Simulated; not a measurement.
Candidate structures of InAs, relaxed level by level: InAs (Fm-3m, No. 225, 2 atoms in the cell; start mp-21391; a measured phase of this formula has another space group); InAs (P6₃mc, No. 186, 4 atoms in the cell; start mp-1007652; a measured phase of this formula has another space group); InAs (model structure, started from the CsCl type, Pm-3m, No. 221, 2 atoms in the cell); zinc-blende InAs. Levels: LDA (plane waves, PAW), PBE (plane waves, PAW), PBEsol (plane waves, PAW), r²SCAN (plane waves, PAW).

### Question
Rank the structures in energy at 0 K, level by level.

### Answer
Lowest: LDA, zinc-blende InAs (within 10 meV/atom of InAs (P6₃mc, No. 186, 4 atoms in the cell; start mp-1007652; a measured phase of this formula has another space group), too close to call); PBE, zinc-blende InAs (within 10 meV/atom of InAs (P6₃mc, No. 186, 4 atoms in the cell; start mp-1007652; a measured phase of this formula has another space group), too close to call); PBEsol, zinc-blende InAs (within 10 meV/atom of InAs (P6₃mc, No. 186, 4 atoms in the cell; start mp-1007652; a measured phase of this formula has another space group), too close to call); r²SCAN, zinc-blende InAs (within 10 meV/atom of InAs (P6₃mc, No. 186, 4 atoms in the cell; start mp-1007652; a measured phase of this formula has another space group), too close to call). Energies above the lowest of these candidates, meV/atom:

| structure | LDA | PBE | PBEsol | r²SCAN |
|---|---|---|---|---|
| zinc-blende InAs | 0 | 0 | 0 | 0 |
| InAs (P6₃mc, No. 186, 4 atoms in the cell; start mp-1007652; a measured phase of this formula has another space group) | 8 | 8 | 7 | 7 |
| InAs (Fm-3m, No. 225, 2 atoms in the cell; start mp-21391; a measured phase of this formula has another space group) | 135 | 201 | 140 | 241 |
| InAs (model structure, started from the CsCl type, Pm-3m, No. 221, 2 atoms in the cell) | 375 | 430 | 361 | 604 |

Started from a measured cell: zinc-blende InAs.

Static-lattice energies; unlike cells have unlike k meshes, which leaves some meV/atom of uncertainty, and other structures than these can lie lower.

Note: the relaxation could not lower the start's symmetry, so the cell can be a saddle point above a distorted one.

A model structure was made by putting elements into a prototype or built by hand; it is no filed structure, need not be a known phase, and can be a saddle point held by its symmetry.

A start named mp-… is a Materials Project structure, which need not be a measured phase.
